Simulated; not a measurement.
Elastic constant C12 of zinc-blende GaN (metastable phase) at several levels of theory

No measured value is used here.

```json
[
 {"level (code)": "LDA", "value (GPa)": "159", "cell (Å³/atom)": "11.05"},
 {"level (code)": "PBE", "value (GPa)": "131", "cell (Å³/atom)": "11.76"},
 {"level (code)": "PBEsol", "value (GPa)": "147", "cell (Å³/atom)": "11.38"},
 {"level (code)": "r²SCAN", "value (GPa)": "153", "cell (Å³/atom)": "11.37"},
 {"level (code)": "HSE06", "value (GPa)": "154", "cell (Å³/atom)": "11.37"}
]
```

Each level is taken at its own relaxed cell. Cutoffs and k meshes differ between the levels. The program's density-functional and Hartree–Fock values are scalar-relativistic unless marked +SOC, with PAW data made under PBE.

The program is a first-principles code.
